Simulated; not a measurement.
Reaction (isomerisation): `FCC1CO1` → `C=CC(O)F`

Program: an electronic-structure code. Geometries: PBE0-D4/def2-TZVP. ΔE: electronic, gas phase. CBS: MP2 limit from def2 TZ/QZ plus the TZ coupled-cluster correction, frozen cores. DFT in def2-TZVPP. B3LYP here is the variant with VWN-RPA as its local correlation; programs differ in this. One conformer a species, not always the lowest.

| level | ΔE (kJ/mol) | difference from CCSD(T)/CBS |
| --- | --- | --- |
| PBE-D4 | -73.0 | 13.8 |
| r2SCAN-D4 | -78.3 | 8.5 |
| PBE0-D4 | -72.3 | 14.5 |
| ωB97X-V | -70.3 | 16.5 |
| B2PLYP | -85.1 | 1.7 |
| PBE | -72.1 | 14.7 |
| r2SCAN | -78.1 | 8.7 |
| PBE0 | -71.6 | 15.2 |
| B3LYP | -85.9 | 0.9 |
| CCSD/def2-TZVPP | -84.5 | 2.3 |
| CCSD(T)/def2-TZVPP | -85.3 | 1.5 |
| HF/def2-QZVPP | -91.4 | -4.6 |
| SCS-MP2/def2-QZVPP | -79.6 | 7.2 |
| HF/CBS(def2) | -91.3 | -4.5 |
| MP2/CBS(def2) | -80.7 | 6.1 |
| CCSD/CBS(def2) | -86.0 | 0.8 |
| CCSD(T)/CBS | -86.8 | 0 |

Largest T1 diagnostic among the species: 0.012.

In def2-TZVPP, CCSD(T) changes the Hartree–Fock value by +6.8 kJ/mol (the triples alone add −0.8 kJ/mol) and MP2 changes it by +12.9 kJ/mol.

CCSD(T)/CBS has its own doubt, a few kJ/mol and more with outer-core shells, so smaller differences from it don't rank the levels.

Wall times of runs on species here (10 atoms): PBE0-D4/def2-TZVPP single point (2 runs), 1.6 to 9.5 s each; r2SCAN-D4/def2-TZVPP single point (2 runs), 3.2 to 13 s each; PBE0-D4/def2-TZVP relaxation (2 runs), 18 to 85 s each; PBE0-D4/def2-TZVP vibrational analysis, 4.1 min. They ran on 4 threads of Arm Neoverse V2 or Intel Xeon at 2.5 GHz. The hosts were shared, so the times are rough. The program was a development build.
